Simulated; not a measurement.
We consider BaAg2GeS4 (I-42m, No. 121), described by r²SCANh (PAW).

The input as run:

Input:
```yaml
crystal:
  lattice:
    - [-3.414, 3.414, 4.0085]
    - [3.414, -3.414, 4.0085]
    - [3.414, 3.414, -4.0085]
  atoms:
    - { symbol: Ge, position: [0.5, 0.5, 0.0] }
    - { symbol: Ag, position: [0.75, 0.25, 0.5] }
    - { symbol: Ag, position: [0.25, 0.75, 0.5] }
    - { symbol: S, position: [0.5323, 0.5323, 0.3766] }
    - { symbol: S, position: [0.4677, 0.8443, 0.0] }
    - { symbol: S, position: [0.1557, 0.1557, 0.6234] }
    - { symbol: S, position: [0.8443, 0.4677, 0.0] }
    - { symbol: Ba, position: [0.0, 0.0, 0.0] }
basis:
  ecutwfc: 520
  ecutrho_ratio: 4
  xc_grid: 3
kpoints:
  mp_grid: { grid: [6, 6, 6] }
hamiltonian:
  xc: r2scanh
  dispersion: none
  pseudopotentials: { kind: paw }
scf:
  occupations: { method: fermi_dirac, width: 0.01 }
  convergence: { dr2_threshold: 0.0000000008 }
output:
  forces: true
  stress: true
  eigenvalues: true
```

Task: How many irreducible k-points, plane waves at Γ does the program set up, and what pressure does the run end with?

Result: 30 irreducible k-points, 5047 plane waves at Γ; P = 0.70 GPa, so the cell is compressed on average and its volume would grow at this level.

From the output:

```
WARN output.stress: scf.exx.energy_threshold = 1e-6 eV is looser than the 8e-8 eV advised for a stress under a hybrid functional (1e-8 eV for each atom of the …
Crystal: 8 atoms, lattice volume = 186.883 Å³
Basis set: ecut = 520 eV, 5047 PW (Γ), exchange–correlation on 144×144×144 points (27 copies of the dense FFT grid, shifted against one another)
Bands: 52, of which v1, the nominal top of the filled ones, is band 43 counted from 1 (42 counted from 0)
Symmetry: 8 space group operations
Space group: I-42m (ITA 121), of the structure as read, at distance tolerance 5.7e-5 Å
k-points: 30 of 216 (time reversal used)
Functional: x = r2scan, c = r2scan; τ floored in thin density (d = 2e-4 eV/Å³), warm-up for x = 0.9 r2scan + 0.1 exact, c = r2scan; τ floored in thin density (d = 2e-4 eV/Å³)
SCF iter   1: F=—  HF=-29105.899261 eV  |F-HF|=—  |Δ(HF+E_count)|=         —  Δρ=6.98e-3  dr2=7.25e-2  dr2_τ=3.94e-2
SCF iter   2: F=—  HF=-29105.967175 eV  |F-HF|=—  |Δ(HF+E_count)|=   6.79e-2  Δρ=4.13e-3  dr2=2.05e-2  dr2_τ=2.63e-3
  ...
Crystal: 8 atoms, lattice volume = 186.883 Å³
Initial density: handed on by an earlier stage of this run
Functional: x = 0.9 r2scan + 0.1 exact, c = r2scan; τ floored in thin density (d = 2e-4 eV/Å³)
Crystal: 8 atoms, lattice volume = 186.883 Å³
SCF iter   2: F=—  HF=-29104.977195 eV  |F-HF|=—  |Δ(HF+E_count)|=   4.23e-9  Δρ=2.01e-6  dr2=4.71e-9  dr2_τ=9.62e-10
SCF iter   3: F=-29104.977195 eV  HF=-29104.977195 eV  |F-HF|=4.07e-10  |Δ(HF+E_count)|=   6.82e-9  Δρ=5.50e-7  dr2=6.60e-10  dr2_τ=4.45e-11
SCF 3 converged in 3 iterations: F = -29104.977195 eV  dr2 = 6.60e-10
Free energy (F): -29104.977195 eV
Internal energy: -29104.977195 eV  (E = F + TS)
E sigma→0 (E₀):  -29104.977195 eV
Fermi energy:    8.935710 eV
--- Forces (eV/Å), atoms counted from 1 ---
  atom   1  Ge     0.00000000     0.00000000     0.00000000
  atom   2  Ag    -0.00000000    -0.00000000    -0.00000000
  atom   3  Ag    -0.00000000     0.00000000     0.00000000
  atom   4  S      0.03124318     0.03124318     0.00169806
  atom   5  S      0.03124318    -0.03124318    -0.00169806
  atom   6  S     -0.03124318    -0.03124318     0.00169806
  atom   7  S     -0.03124318     0.03124318    -0.00169806
  atom   8  Ba    -0.00000000     0.00000000    -0.00000000
--- Stress (GPa, compression-positive) ---
        0.654256       0.000000       0.000000
        0.000000       0.654256      -0.000000
        0.000000      -0.000000       0.797966
  P = ⅓ Tr σ = 0.7022 GPa (7.022 kbar)
```

The PAW data were made under PBE.

Note: cell and atoms aren't relaxed at this level (largest force component 0.03 eV/Å, pressure 0.7 GPa).

The program is a quantum-chemistry and plane-wave code.
